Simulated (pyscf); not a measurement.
H₂N–Mo(=O)(Cl)(Cl)–Cl + hydrogen (H₂) → O=MoH(Cl)(Cl)–Cl + ammonia (NH₃), a four-centre exchange (singlet surface; Mo–N, H–H broken, H–Mo, H–N formed). Structures and frequencies: ωB97X-D3(BJ)/def2-SVP in PySCF. Energies in kJ/mol from the separated reactants.

Small-basis levels: PySCF, no dispersion term, spherical d functions. AM1 to PM7: differences of heats of formation from MOPAC, which are fitted to 298 K values and so differ in kind from electronic energies by zero-point and thermal terms. GFN2-xTB: tblite. Cost: rough CPU time at the saddle relative to B3LYP/6-31G*+LANL2DZ, from one job on a shared machine.

```csv
level,barrier,reaction energy,cost
MP2/6-31G*+LANL2DZ,191.6,+117.8,0.2
SVWN5/6-31G*+LANL2DZ,79.6,+43.5,1
BP86/6-31G*+LANL2DZ,135.5,+27.0,2
PBE/6-31G*+LANL2DZ,128.4,+27.8,2
B3LYP/LANL2DZ,158.0,+49.3,0.6
B3LYP/6-31G*+LANL2DZ,156.4,+14.3,1
M06-2X/6-31G*+LANL2DZ,?,+9.7,2
B3LYP/6-311+G**+LANL2DZ,146.0,-13.9,2
PBE/def2-SVP,?,+26.7,1
GFN2-xTB,36.0,-73.8,–
PM6,148.6,+85.8,–
PM7,253.2,+260.8,–
ωB97M-D3(BJ)/def2-TZVP,?,-7.4,–
```

Q: Complete the blanks.

A: 
- M06-2X/6-31G*+LANL2DZ, barrier: 153.3
- PBE/def2-SVP, barrier: 108.1
- ωB97M-D3(BJ)/def2-TZVP, barrier: 127.5

Against the last row the barrier runs from -91.5 (GFN2-xTB) to +125.8 kJ/mol (PM7). At PM7 this geometry lies under one side, so the entry may be no barrier of that level: it is a single point on another level's saddle. ωB97M-D3(BJ)/def2-TZVP has limits of its own. On the product side the descent ends in an adduct with a Mo–N contact, 21.8 kJ/mol under the separated species and 143.7 kJ/mol under the saddle at ωB97X-D3(BJ)/def2-TZVP. What is counted as broken (Mo–N) persists as a longer contact in the product adduct; parting that adduct is a step of its own. At the saddle there is also a short H–Mo contact that neither side keeps. O=MoH(Cl)(Cl)–Cl lies 77.0 kJ/mol over its isomer HO–Mo(Cl)(Cl)–Cl [triplet] (electronic energy, ωB97M-D3(BJ)/def2-TZVP). This is the saddle that the search found; another between the same sides may lie lower. In the def2 sets elements past Kr carry core potentials, without spin-orbit coupling.
